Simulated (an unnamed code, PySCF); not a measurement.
Molecule: CF (charge 0, doublet). SMILES: [C]F
Coordinates optimised at B3LYP-D3(BJ)/def2-TZVP (unnamed code):
```
C
F 1 1.2755
```
Charge 0, spin multiplicity 2.


Quantity: enthalpy of formation at 298 K (from the atomisation energy, B3LYP-D3(BJ)/def2-TZVP harmonic zero-point and thermal terms from PySCF, and the atoms' enthalpies of formation in the G2/97 table; no spin-orbit terms, and no core term in the frozen-core levels), in kcal/mol. Correlated levels leave the core frozen unless marked. Open shells are spin-unrestricted. No spin-orbit coupling. Non-relativistic. The coupled-cluster limit lacks core correlation, which all-electron functionals hold. CBS marks a two-point X^-3 extrapolation of the correlation energy; Hartree-Fock from the larger set (for Q and 5 zeta extrapolated as (X+1)exp(-9√X)).

```tsv
level	program	enthalpy of formation at 298 K (kcal/mol)	minus last row
HF/cc-pVDZ	unnamed code	116.9	58.0
B2PLYP-D3(BJ)/def2-TZVPD	unnamed code + dftd3	58.5	-0.4
B2PLYP-D4/def2-TZVPD	unnamed code + dftd4	58.5	-0.4
MP2/CBS(def2-TZVPP,def2-QZVPP)	unnamed code	52.8	-6.1
RI-MP2/CBS(def2-TZVPP,def2-QZVPP)	unnamed code	52.8	-6.1
SCS-MP2/6-31G*	unnamed code	67.1	8.2
SCS-MP2/cc-pVQZ	unnamed code	58.6	-0.3
CCSD/def2-SVPD	unnamed code	70.7	11.8
CCSD/def2-QZVPP	unnamed code	65.7	6.8
CCSD(T)/CBS(cc-pVQZ,cc-pV5Z)	unnamed code	58.9	0.0
```
